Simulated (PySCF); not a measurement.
Gas-phase reaction: 3 C4H6 (butadiene) = 2 C5H6 (cyclopentadiene) + 2 CH3

Method: PySCF energies (xtb for GFN2) plus ideal-gas RRHO corrections (1 bar). The comparison is the NASA 1993 polynomial table, which mixes measured and estimated data. † marks an energy on the PBE0/def2-TZVP geometry and frequencies; other levels use their own. MP2 freezes the core. Open shells (unrestricted): CH3 (multiplicity 2); the rest are closed-shell singlets. GFN2 has no spin-polarisation term. MP2 isn't extrapolated to the basis-set limit. The table's entry may be an old estimate for C5H6 (cyclopentadiene) (not checked at source). Warning, point group unlike the PBE0 one: C5H6 (cyclopentadiene) (GFN2-xTB).

```
level               ΔH°(298 K), kJ
------------------  --------------
table                        232.4
BLYP/def2-TZVP†              265.9
GFN2-xTB                     251.1
M06-2X/def2-TZVP†                …
MP2/def2-SVP†                190.1
PBE/def2-SVP                     …
PBE/def2-TZVP†               221.3
PBE0/def2-TZVP               189.3
r2SCAN/def2-TZVP†            187.7
LDA/def2-TZVP†                   …
ωB97M-V/def2-TZVP†           215.3
ωB97X-V/def2-TZVP†               …
```

Fill in the missing entries.


- M06-2X/def2-TZVP†, ΔH°(298 K), kJ: 228.1
- PBE/def2-SVP, ΔH°(298 K), kJ: 219.9
- LDA/def2-TZVP†, ΔH°(298 K), kJ: 233.7
- ωB97X-V/def2-TZVP†, ΔH°(298 K), kJ: 202.2
